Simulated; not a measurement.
## One elementary step

Start structure (BNH$_{3}$F, closed shell), relaxed at PBE0-D4/def2-TZVP:

```json
{"atom": "B1", "x (Å)": "0.5052", "y (Å)": "0.2834", "z (Å)": "0.3208"}
{"atom": "H2", "x (Å)": "1.6550", "y (Å)": "0.0212", "z (Å)": "0.1194"}
{"atom": "N3", "x (Å)": "-0.5208", "y (Å)": "-0.3394", "z (Å)": "-0.3792"}
{"atom": "H4", "x (Å)": "-0.3481", "y (Å)": "-1.0342", "z (Å)": "-1.0825"}
{"atom": "F5", "x (Å)": "0.2020", "y (Å)": "1.2013", "z (Å)": "1.2453"}
{"atom": "H6", "x (Å)": "-1.4932", "y (Å)": "-0.1322", "z (Å)": "-0.2239"}
```

The step: BNH₃F ([NH2][BH][F]) → BNHF ([NH][B][F]) + H₂; bonds formed: H2–H4; bonds broken: B1–H2, N3–H4. Basis: def2-TZVPP and def2-QZVPP; cores frozen in the correlated methods. Extrapolation: Hartree–Fock as exp(−7.88 √X), correlation as X^−2.97. Energies below are by CCSD(T) at an estimated basis limit (MP2 extrapolated from triple and quadruple zeta, plus CCSD(T) − MP2 in triple zeta).

Task: What are the electronic barrier and the energy of the step, from the start structure to the end structure? (To be estimated.)

Result: By the calculation: Barrier 3.557 eV; step energy 2.250 eV (uphill); reverse barrier, their difference, 1.306 eV. Barrier and step energy count from the start structure, the reverse barrier from the end structure.

The saddle point: One imaginary mode of 1301i cm⁻¹.
| pair | start (Å) | saddle (Å) | end (Å) |
| --- | --- | --- | --- |
| H2–H4 | 2.56 | 0.94 | 0.75 |
| B1–H2 | 1.20 | 1.43 | 3.27 |
| N3–H4 | 1.00 | 1.46 | 3.17 |

Zero-point energy (harmonic, PBE0-D4): ZPE is 1.160 eV at the start and 0.918 eV at the saddle, so the barrier goes from 3.557 to 3.315 eV.

First-order rate constant out of the start structure at 498 K by transition-state theory, with harmonic vibrational free energies alone and no tunnelling: ΔA‡ = 3.255 eV, so k = (kB T/h) exp(−ΔA‡/kB T) ≈ 10^-20 s⁻¹ (an order of magnitude at best: rotation, the number of equivalent paths and anharmonicity are left out).

The T1 diagnostic stays at or below 0.015.

Labels in which every atom is bracketed show which atoms are joined, not bond orders.

For scale, one of the runs: CCSD(T)/def2-TZVPP, 135 basis functions, launched by `dft run in.yaml --threads 2 --pin off --events-out ev --progress --plain --max-ram 4352MiB`. Hardware: 2 CPU threads of an Arm Neoverse V2, shared host. Wall time 8.5 s; peak host memory 0.75 GiB.
